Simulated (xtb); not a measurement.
xtb input:

```bash
xtb mol.xyz --gfn 2 --ohess tight --chrg 1 --uhf 1
```
mol.xyz:
```
2

F      0.00884734     0.03802361     0.42784974
H      0.01248916    -0.02971036    -0.43074657
```

**Question.** Predict the final energy.

**Answer.** -4.47308 Eh (GFN2-xTB).
